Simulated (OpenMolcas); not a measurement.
# A workflow on C3H2O (propiolaldehyde)

We compute a single-point energy (singlet C3H2O, HF/ANO-RCC-MB), then the excited states (singlet C3H2O, CASSCF(4,4)/ANO-RCC-VDZ), then the vertical excitations (singlet C3H2O, CASPT2(4,4)/ANO-RCC-VDZ), then the energy (triplet C3H2O, CASPT2(4,4)/ANO-RCC-VDZ) of C3H2O. 

Program for the calculation: OpenMolcas 26.06.

## (1) The molecule

The species is C3H2O (6 atoms), meant as a singlet with charge 0. As SMILES, `C#CC=O`. The shape is that of a PBE0-D4/def2-TZVP optimisation.

Bond lengths: C1–C2 1.202 Å, C2–C3 1.444 Å, C3–O4 1.202 Å, C1–H5 1.066 Å, C3–H6 1.106 Å. Angles: C1–C2–C3 177.4°, C2–C3–O4 123.9°, C2–C1–H5 178.9°, C2–C3–H6 114.4°, O4–C3–H6 121.7°.

## (2) A single-point energy at HF/ANO-RCC-MB (DKH2) (run 1)

The input, step1.input:

```
>>> EXPORT MOLCAS_PRINT=2

&GATEWAY
 Coord
 6
 angstrom
 C       -0.362100       1.068300      -1.031800
 C       -0.096200       0.205600      -0.238600
 C        0.272800      -0.794900       0.734400
 O       -0.319100      -1.829900       0.889400
 H       -0.613300       1.822400      -1.741500
 H        1.160000      -0.535700       1.342000
 Basis
 ANO-RCC-MB
 Group
 NoSym

&SEWARD

&SCF
 PrOrbitals
 0
```

On the command line:

```
$ export MOLCAS_MEM=1860
$ pymolcas step1.input > step1.log
```

The log of the run:

```text
--- Start Module: gateway ---
[...]
--- Stop Module: gateway /rc=_RC_ALL_IS_WELL_ ---
--- Start Module: seward ---
[...]
      Basis functions           22
--- Stop Module: seward /rc=_RC_ALL_IS_WELL_ ---
[...]
--- Start Module: scf ---
[...]
       Convergence after  13 Iterations
[...]
::    Total SCF energy                               -189.4051818910
[...]
      Total spin, S                                     0.0000000000
[...]
      Total electronic charge=   28.000000
      Total            charge=   -0.000000
[...]
      Dipole Moment (debye):
      Origin of the operator (angstrom)=   -0.1255   -0.4115    0.1368
                   X=  1.1606E+00               Y=  2.5127E+00               Z= -6.1780E-01           Total=  2.8359E+00
      Quadrupole Moment (debye*angstrom):
[...]
--- Stop Module: scf /rc=_RC_ALL_IS_WELL_ ---
[...]
```

Run time: 1.9 s. Hardware: 1 thread of Arm Neoverse V2, shared host; peak memory 0.41 GiB.

## (3) The excited states at CASSCF(4,4)/ANO-RCC-VDZ (DKH2, RICD fitting, 3 states averaged) (run 2)

The input, step2.inp:

```
&GATEWAY
  Coord
  6
  angstrom
  C       -0.362100       1.068300      -1.031800
  C       -0.096200       0.205600      -0.238600
  C        0.272800      -0.794900       0.734400
  O       -0.319100      -1.829900       0.889400
  H       -0.613300       1.822400      -1.741500
  H        1.160000      -0.535700       1.342000
  Basis = ANO-RCC-MB
  Group = NoSym

&SEWARD

&RASSCF
  FileOrb = $CurrDir/step1.ScfOrb
  Alter = 2
  1 11 13
  1 16 17
  Spin = 1
  Nactel = 4 0 0
  Inactive = 12
  Ras2 = 4
  CIRoot = 3 3 1
  OrbListing = Nothing
>>> COPY $Project.RunFile RUNFIL1
>>> COPY $Project.RasOrb INPORB

&GATEWAY
  Coord
  6
  angstrom
  C       -0.362100       1.068300      -1.031800
  C       -0.096200       0.205600      -0.238600
  C        0.272800      -0.794900       0.734400
  O       -0.319100      -1.829900       0.889400
  H       -0.613300       1.822400      -1.741500
  H        1.160000      -0.535700       1.342000
  Basis = ANO-RCC-VDZ
  Group = NoSym
  RICD

&SEWARD
>>> COPY $Project.RunFile RUNFIL2

&EXPBAS

&RASSCF
  FileOrb = $Project.ExpOrb
  Spin = 1
  Nactel = 4 0 0
  Inactive = 12
  Ras2 = 4
  CIRoot = 3 3 1
  OrbListing = Nothing
  OrbAppear = Compact
```

On the command line:

```
$ export MOLCAS_MEM=1860
$ pymolcas step2.inp > step2.log
```

The log of the run:

```text
[...]
      Basis functions           22
[...]
      Number of active orbitals                  4
[...]
      Spin quantum number                      0.0
[...]
      Active orbitals                            4
[...]
      Number of CSFs                            20
[...]
      Number of root(s) required                 3
[...]
      Convergence after 16 iterations
[...]
      printout of CI-coefficients larger than  0.05 for root  1
      energy=    -189.470353
      conf/sym  1111     Coeff  Weight
             1  2200  -0.92932 0.86364
             2  2ud0   0.22735 0.05169
             6  2020   0.13765 0.01895
             8  2002   0.07581 0.00575
             9  ud20  -0.07573 0.00574
            10  udud  -0.16674 0.02780
[...]
      Natural orbitals and occupation numbers for root  1
      sym 1:   1.941225   1.881127   0.122743   0.054906
      Natural orbitals and occupation numbers for root  2
      sym 1:   1.857851   0.859274   1.153885   0.128990
      Natural orbitals and occupation numbers for root  3
      sym 1:   1.853553   1.608300   0.408448   0.129699
      ************************************************************************************************************************
      *                                                    Final results                                                     *
[...]
::    RASSCF root number  1 Total energy:   -189.47035340
::    RASSCF root number  2 Total energy:   -189.14435509
::    RASSCF root number  3 Total energy:   -189.04491620
[...]
      Basis functions           40
[...]
      Convergence after 12 iterations
[...]
      Natural orbitals and occupation numbers for root  1
      sym 1:   1.944189   1.893958   0.111332   0.050521
      Natural orbitals and occupation numbers for root  2
      sym 1:   1.908278   0.820554   1.186520   0.084648
      Natural orbitals and occupation numbers for root  3
      sym 1:   1.831768   0.372015   1.685954   0.110263
      ************************************************************************************************************************
      *                                                    Final results                                                     *
[...]
::    RASSCF root number  1 Total energy:   -189.65631174
::    RASSCF root number  2 Total energy:   -189.35030510
::    RASSCF root number  3 Total energy:   -189.29309309
[...]
      Dipole Moment (debye):
      Origin of the operator (angstrom)=   -0.1255   -0.4115    0.1368
                   X=  1.2252E+00               Y=  4.0829E+00               Z= -1.5817E+00           Total=  4.5468E+00
      Quadrupole Moment (debye*angstrom):
[...]
```

Run time: 5.4 s. Hardware: 1 thread of Arm Neoverse V2, shared host; peak memory 0.41 GiB.

The roots found:

| excited state | energy (eV) |
| --- | --- |
| 1 | 8.327 |
| 2 | 9.884 |

## (4) The excited states at CASPT2(4,4)/ANO-RCC-VDZ (DKH2, RICD fitting, ipea shift 0.25 Eh, pt2 variant MS, 3 states averaged) (run 3)

The input, step3.inp:

```
&gateway
 coord
 6
 angstrom
 C       -0.362100       1.068300      -1.031800
 C       -0.096200       0.205600      -0.238600
 C        0.272800      -0.794900       0.734400
 O       -0.319100      -1.829900       0.889400
 H       -0.613300       1.822400      -1.741500
 H        1.160000      -0.535700       1.342000
 basis=ANO-RCC-VDZ
 group=NoSym
 ricd

&seward

&rasscf
 fileorb=$CurrDir/step2.RasOrb
 spin=1
 nactel=4 0 0
 inactive=12
 ras2=4
 ciroot=3 3 1
 orblisting=Nothing
 orbappear=Compact

&caspt2
 multistate=all
 imaginary=0.2

&rassi
 nrofjobiphs=1 all
 iphnames
 JOBMIX
 ejob
```

On the command line:

```
$ export MOLCAS_MEM=1860
$ pymolcas step3.inp > step3.log
```

The log of the run:

```text
--- Start Module: gateway ---
[...]
--- Stop Module: gateway /rc=_RC_ALL_IS_WELL_ ---
[...]
      Basis functions           40
[...]
      Number of active orbitals                  4
[...]
      Spin quantum number                      0.0
[...]
      Active orbitals                            4
[...]
      Number of CSFs                            20
[...]
      Number of root(s) required                 3
[...]
      Convergence after  4 iterations
[...]
      printout of CI-coefficients larger than  0.05 for root  1
      energy=    -189.656314
      conf/sym  1111     Coeff  Weight
             1  2200  -0.92897 0.86298
             2  2ud0   0.24765 0.06133
             6  2020   0.12906 0.01666
             8  2002   0.07073 0.00500
             9  ud20  -0.05713 0.00326
            10  udud  -0.16110 0.02595
[...]
      Natural orbitals and occupation numbers for root  1
      sym 1:   1.944189   1.893953   0.111336   0.050521
      Natural orbitals and occupation numbers for root  2
      sym 1:   1.908261   0.820589   1.186492   0.084657
      Natural orbitals and occupation numbers for root  3
      sym 1:   1.831789   0.372038   1.685914   0.110259
      ************************************************************************************************************************
      *                                                    Final results                                                     *
[...]
::    RASSCF root number  1 Total energy:   -189.65631428
::    RASSCF root number  2 Total energy:   -189.35030304
[...]
      Total electronic charge=   28.000000
      Total            charge=   -0.000000
[...]
      Dipole Moment (debye):
      Origin of the operator (angstrom)=   -0.1255   -0.4115    0.1368
                   X=  1.2253E+00               Y=  4.0829E+00               Z= -1.5817E+00           Total=  4.5468E+00
      Quadrupole Moment (debye*angstrom):
[...]
--- Start Module: caspt2 ---
[...]
::    MS-CASPT2 Root  3     Total energy:   -189.62343850
[...]
--- Stop Module: caspt2 /rc=_RC_ALL_IS_WELL_ ---
--- Start Module: rassi ---
[...]
::    RASSI State    1     Total energy:    -189.98733746659252
::    RASSI State    2     Total energy:    -189.73945009050078
::    RASSI State    3     Total energy:    -189.62343849718405
[...]
  SPIN-FREE ENERGIES:
  (Shifted by EMIN (a.u.) =       -189.9873374666)
 SF State       Relative EMIN(au)   Rel lowest level(eV)    D:o, cm**(-1)
     1             0.0000000000        0.0000000000              0.0000
     2             0.2478873761        6.7453591363          54404.9905
     3             0.3638989694        9.9021954111          79866.5922
[...]
```

It took 2.9 s on 1 thread of Arm Neoverse V2, shared host; peak memory 0.083 GiB.

The roots found:

| excited state | energy (eV) | strength |
| --- | --- | --- |
| 1 | 6.745 | 0.5337 |
| 2 | 9.902 | 0.1184 |

## (5) The triplet: the energy at CASPT2(4,4)/ANO-RCC-VDZ (DKH2, RICD fitting, ipea shift 0.25 Eh, pt2 variant SS) (run 4)

The input, step4.inp:

```
>>> EXPORT MOLCAS_PRINT=2

&GATEWAY
 COORD
 6
 angstrom
 C       -0.362100       1.068300      -1.031800
 C       -0.096200       0.205600      -0.238600
 C        0.272800      -0.794900       0.734400
 O       -0.319100      -1.829900       0.889400
 H       -0.613300       1.822400      -1.741500
 H        1.160000      -0.535700       1.342000
 BASIS
 ANO-RCC-VDZ
 GROUP
 NoSym
 RICD

&SEWARD

&RASSCF
 FILEORB
 $CurrDir/step2.RasOrb
 SPIN
 3
 NACTEL
 4 0 0
 INACTIVE
 12
 RAS2
 4
 ORBLISTING
 Nothing
 ORBAPPEAR
 Compact

&CASPT2
 IMAGINARY
 0.2

&RASSI
 NROFJOBIPHS
 1 all
 IPHNAMES
 JOBMIX
 EJOB
```

On the command line:

```
$ export MOLCAS_MEM=1860
$ pymolcas step4.inp > step4.log
```

The log of the run:

```text
--- Start Module: gateway ---
[...]
--- Stop Module: gateway /rc=_RC_ALL_IS_WELL_ ---
[...]
      Basis functions           40
[...]
      Number of active orbitals                  4
[...]
      Spin quantum number                      1.0
[...]
      Active orbitals                            4
[...]
      Number of CSFs                            15
[...]
      Number of root(s) required                 1
[...]
      Convergence after 15 iterations
[...]
      printout of CI-coefficients larger than  0.05 for root  1
      energy=    -189.499434
      conf/sym  1111     Coeff  Weight
             1  2uu0   0.94365 0.89048
             4  u20u  -0.28028 0.07856
             7  02uu   0.06032 0.00364
            12  u02u   0.11315 0.01280
            15  0uu2  -0.10376 0.01077
      Natural orbitals and occupation numbers for root  1
      sym 1:   1.876048   1.069017   0.932615   0.122321
      ************************************************************************************************************************
      *                                                    Final results                                                     *
[...]
::    RASSCF root number  1 Total energy:   -189.49943399
[...]
      Total electronic charge=   28.000000
      Total            charge=   -0.000000
[...]
      Dipole Moment (debye):
      Origin of the operator (angstrom)=   -0.1255   -0.4115    0.1368
                   X=  7.1214E-01               Y=  2.4524E+00               Z= -9.7080E-01           Total=  2.7320E+00
      Quadrupole Moment (debye*angstrom):
[...]
--- Start Module: caspt2 ---
[...]
      E2 (Variational):          -0.3024267804
      Total energy:            -189.8018607682
[...]
      Reference weight:           0.89128
[...]
::    CASPT2 Root  1     Total energy:   -189.80186077
[...]
--- Stop Module: caspt2 /rc=_RC_ALL_IS_WELL_ ---
--- Start Module: rassi ---
[...]
 ###    WARNING: EJOB used when HEFF is available, possible                  ###
 ###    extra interaction between states is ignored!                         ###
 ###############################################################################
[...]
::    RASSI State    1     Total energy:    -189.80186076821951
[...]
  SPIN-FREE ENERGIES:
  (Shifted by EMIN (a.u.) =       -189.8018607682)
 SF State       Relative EMIN(au)   Rel lowest level(eV)    D:o, cm**(-1)
     1             0.0000000000        0.0000000000              0.0000
[...]
--- Stop Module: rassi /rc=_RC_ALL_IS_WELL_ ---
[...]
```

Run time: 2.4 s. Hardware: 1 thread of Arm Neoverse V2, shared host; peak memory 0.083 GiB.

## (6) Overview of the runs

| run | level | integral approximation | task | partner | energy (Eh) | dipole moment (D) of the reference | wall time |
| --- | --- | --- | --- | --- | --- | --- | --- |
| 1 | HF/ANO-RCC-MB (DKH2) | none | energy | base | -189.405182 | 2.84 | 1.9 s |
| 2 | CASSCF(4,4)/ANO-RCC-VDZ (DKH2, RICD fitting, 3 states averaged) | RICD | excited | base | -189.656312 | 2.75 | 5.4 s |
| 3 | CASPT2(4,4)/ANO-RCC-VDZ (DKH2, RICD fitting, ipea shift 0.25 Eh, pt2 variant MS, 3 states averaged) | RICD | excited | base | -189.987337 | 2.75 | 2.9 s |
| 4 | CASPT2(4,4)/ANO-RCC-VDZ (DKH2, RICD fitting, ipea shift 0.25 Eh, pt2 variant SS) | RICD | energy | triplet | – | – | 2.4 s |

## (7) Summary of results

| quantity | value |
| --- | --- |
| run 3, CASPT2(4,4)/ANO-RCC-VDZ: energy of the lowest of 3 roots | -189.98734 Eh |
| run 3, CASPT2(4,4)/ANO-RCC-VDZ: dipole moment (CASSCF density) | 2.75 D |
| run 3, CASPT2(4,4)/ANO-RCC-VDZ: lowest excitation energy within this active space | 6.75 eV |

In words: In run 1 the basis is minimal, so the values are rough. All runs together took 13 s, the longest 5.4 s. 1 of the 4 runs ended normally but are set aside, since settings or state are in doubt.
